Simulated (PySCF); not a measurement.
## Telling isomers of C$_{5}$H$_{6}$O apart by NMR

Calculated, not measured (PySCF 2.14.0 with density-fitted response routines): GFN2-xTB geometry, J: B3LYP/pcJ-1 (spin–dipole term left out of most H,H and C,H couplings), shieldings: GIAO PBE0/pcSseg-1. One averaged value for each set of equivalent atoms, non-relativistic, one computed conformer, gas phase.

References, each an isolated molecule treated in the same way: $^{1}$H (31.72 ppm) and $^{13}$C (186.93 ppm) vs TMS. Multiplet labels drop J under 1 Hz and among equivalent protons, and merge close values. Unscaled 3J(H,H) run several per cent high. Shifts are as computed. Against solution values, carbons near 30 ppm lie about +3 ppm off and those near 130 ppm about +5 ppm. Of 1211 compounds with measured shifts, 218 miss one by over three times the rms of a fit or turn the order of signals round; such compounds aren't used in these exercises.

(1) Tabulate the signals of `Cc1ccco1`, `O=C1C=CCC1` and their relative energies.

(2) What is the quickest way to tell Cc1ccco1 from O=C1C=CCC1?

Results:

(1) 
```tsv
SMILES	carbon types	δC	δH	E rel. (kcal/mol)
Cc1ccco1	1×C 3×CH 1×CH3	157.1, 145.8, 117.2, 113.5, 16.4	7.43 (d, 1H), 6.52 (dd, 1H), 6.28 (dq, 1H), 2.43 (d, 3H)	3.5
O=C1C=CCC1	1×C 2×CH 2×CH2	210.9, 172.9, 142.4, 35.6, 32.6	7.92 (dt, 1H), 6.35 (dt, 1H), 2.68 (m, 2H), 2.25 (m, 2H)	0.0
```

Energies are electronic energies at PBE0/pcSseg-1 on these geometries, without zero-point or thermal terms, each for the one conformer computed, which needn't be the lowest.

(2) Both give the same number of carbon signals, but DEPT or the intensities differ. The first has a methyl carbon on an aromatic ring (CH3) at 16.4 ppm, the second an sp3 CH2 α to a carbonyl at 35.6 ppm. Their most deshielded carbons lie at 157.1 and 210.9 ppm. In the proton spectra the most deshielded non-exchanging signals are 7.43 (d, J = 2.4 Hz, 1H) and 7.92 (dt, J = 6.6, 3.6 Hz, 1H).

Wall-clock times with 12 atoms in the input: PBE0/pcSseg-1 NMR shielding (2 runs), 11 to 17 s each; B3LYP/pcJ-1 indirect spin-spin coupling (2 runs), 24 to 29 s each. They ran on one thread (processor not recorded). Each time covers all that its run computed.
